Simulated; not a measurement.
The molecule SiO, closed-shell singlet (the spin of the measured ground state).

D_e counts from the fitted minimum to each atom's lowest state at the same level, without counterpoise. The singlet is restricted.

Run with an electronic-structure code.

Problem. One of these levels gives 171.10 kcal/mol for the bond energy D_e. Which?
A) PBE/def2-TZVPP
B) BHLYP/def2-TZVPP
C) SVWN5/def2-TZVPP

Solution. B, BHLYP/def2-TZVPP. The others give 223.13 (SVWN5/def2-TZVPP), 195.77 (PBE/def2-TZVPP)
